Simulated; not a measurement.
Stretching the C1–Si2 bond in CH6Si (SMILES C[SiH3]) (multiplicity 1 held, fragments rigid). Energies count from the point at 1.876 Å.
Geometry at that point (charge 0, multiplicity 1):
```xyz
8

C     -1.236    -0.116     0.019
Si     0.631     0.059    -0.010
H     -1.684     0.596     0.715
H     -1.528    -1.121     0.329
H     -1.660     0.068    -0.970
H      1.021     1.427    -0.432
H      1.233    -0.910    -0.957
H      1.200    -0.192     1.337
```

Restricted levels (R-, RO-) in cc, def2 and unpolarised 6-31G sets keep to the state of the molecule at rest. U- levels take the lowest unrestricted solution at each point, which mixes spins at long bonds. Active spaces are followed from a long bond inwards. Levels need not reach the same state.

Frozen-core correlation.

Programs: an electronic-structure code (Gaussian orbitals). Values without a source in brackets are computed.

Energies in kJ/mol.

| R (Å) | U-PBE/cc-pV(T+d)Z | R-B3LYP/cc-pV(T+d)Z | U-CCSD(T)/cc-pV(T+d)Z | CASSCF(2,2)/cc-pV(T+d)Z | FIC-MRCISD+Q on CASSCF(2,2)/cc-pV(T+d)Z |
|---|---|---|---|---|---|
| 1.501 | 231 | 229 | 237 | 254 | 237 |
| 1.689 | 44 | 42 | 44 | 51 | 44 |
| 1.876 | 0 | 0 | 0 | 0 | 0 |
| 2.064 | 21 | 23 | 24 | 17 | 24 |
| 2.251 | 68 | 72 | 75 | 63 | 75 |
| 2.533 | 153 | 160 | 166 | 144 | 165 |
| 2.814 | 233 | 243 | 254 | 217 | 247 |
| 3.283 | 338 | 355 | 363 | 300 | 342 |
| 3.752 | 387 | 433 | 403 | 338 | 388 |
| 4.315 | 405 | 492 | 413 | 354 | 407 |
| 5.066 | 410 | 536 | 416 | 358 | 412 |
| 6.004 | 411 | 561 | 416 | 359 | 413 |

Doubts at one or more of the structures used: a spin-contaminated determinant (U-PBE/cc-pV(T+d)Z, U-CCSD(T)/cc-pV(T+d)Z); a restricted determinant that unrestricted orbitals would lower (R-B3LYP/cc-pV(T+d)Z); T1 above 0.05 (U-CCSD(T)/cc-pV(T+d)Z); the program's own flag: other amplitudes (U-CCSD(T)/cc-pV(T+d)Z).

The program is a first-principles code.
